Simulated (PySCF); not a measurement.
Gas-phase reaction: 2 BF + 6 H = B2H6 + F2

Computed with PySCF and rigid-rotor harmonic-oscillator thermochemistry at 1 bar. † marks an energy on the PBE0/def2-TZVP geometry and frequencies; other levels use their own. MP2 freezes the core. 6-31G* has spherical d functions here. Open shells (unrestricted): H (multiplicity 2); the rest are closed-shell singlets. MP2 isn't extrapolated to the basis-set limit; its ΔH°(298 K) is -919.6 kJ in def2-SVP and -976.5 kJ in def2-TZVPP. The harmonic model lacks anharmonicity and excited electronic states, which grow with temperature; levels with a mode under 35 cm⁻¹ are left out.

ΔH° and ΔS° at 298 K: HF/6-31G* -637 kJ, -658 J/K; HF/def2-TZVP† -614 kJ, -655 J/K; MP2/def2-SVP† -920 kJ, -655 J/K.

**Question.** With the heat capacities included, give log10 K (1 bar) at 1000, 1200, 1400, 1800, 2500 K from HF/6-31G*, HF/def2-TZVP†, MP2/def2-SVP†.

**Answer.** 
| T (K) | HF/6-31G* | HF/def2-TZVP† | MP2/def2-SVP† |
|---|---|---|---|
| 1000 | -3.1 | -4.1 | 11.9 |
| 1200 | -9.1 | -9.8 | 3.6 |
| 1400 | -13.3 | -13.8 | -2.4 |
| 1800 | -19.0 | -19.3 | -10.4 |
| 2500 | -24.6 | -24.7 | -18.3 |
